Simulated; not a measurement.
Geometry (Å), basis def2-TZVPD:
```xyz
6

C     -0.12186    -1.69074     0.02215
C      0.54219    -0.56027     0.01154
C     -0.07823     0.72517    -0.01044
H      0.10845    -2.74335     0.03815
H      1.63434    -0.55645     0.01935
N     -0.54219     1.77926    -0.02814
```

Output of a run of the program:

```
WARN dft: RAYON_NUM_THREADS=4 ignored (pool sized by the plan → 4); use --threads N
Functional definition: B97M-V
integrals: 0.06 GiB planned
803 factors; their error is unknown
mean field: 0.85 GiB planned
mean field evaluation 1: about -4625.4528 eV, gradient 3.6e1 eV
mean field evaluation 2: about -4618.6985 eV, gradient 4.9e1 eV
mean field evaluation 4: about -4631.3471 eV, gradient 3.0e0 eV
mean field evaluation 8: about -4631.4023 eV, gradient 2.1e-1 eV
mean field evaluation 16: about -4631.3798 eV, gradient 1.7e-3 eV
mean field -4631.37976023 eV, -170.2000669266 hartree, gradient 4.1e-5 eV, S^2 0.767217; 0 other end points of the search recorded, 0 dependent functions left out
the calculation of the forces begins
reference -4631.37981746 eV, -170.2000690297 hartree; 14, 13 occupied and 152, 153 virtual orbitals, 803 factors
Total energy: -4631.37981746 eV, -170.2000690297 hartree
Atom 0 at    -0.121860    -1.690744     0.022153 Å, force     0.080516    -0.039195     0.001114 eV/Å
Atom 1 at     0.542189    -0.560267     0.011535 Å, force    -0.114765     0.193761    -0.003466 eV/Å
Atom 2 at    -0.078235     0.725174    -0.010441 Å, force     0.188304    -0.379177     0.006521 eV/Å
Atom 3 at     0.108453    -2.743352     0.038150 Å, force    -0.025993     0.160028    -0.002367 eV/Å
Atom 4 at     1.634338    -0.556453     0.019347 Å, force    -0.108028     0.017762    -0.001020 eV/Å
Atom 5 at    -0.542194     1.779261    -0.028140 Å, force    -0.020034     0.046821    -0.000782 eV/Å
Dipole moment:     0.407457    -0.770315     0.013427 e Å
```

### Question
Write an input that produces this run.

### Answer
Several could match; the one computed here: 
Input:
```yaml
crystal:
  periodic: [false, false, false]
  atoms:
    - {symbol: C, position_ang: [-0.12186025, -1.69074357, 0.02215318]}
    - {symbol: C, position_ang: [0.54218933, -0.56026688, 0.01153545]}
    - {symbol: C, position_ang: [-0.07823455, 0.72517373, -0.01044128]}
    - {symbol: H, position_ang: [0.10845327, -2.74335182, 0.03814959]}
    - {symbol: H, position_ang: [1.63433789, -0.55645278, 0.01934692]}
    - {symbol: N, position_ang: [-0.54219405, 1.77926070, -0.02814008]}
basis:
  gaussian:
    orbitals: def2-TZVPD
hamiltonian:
  xc: {name: B97M-V}
magnetization: {spin_polarized: true, initial_magnetization: 1}
output: {forces: true}
```
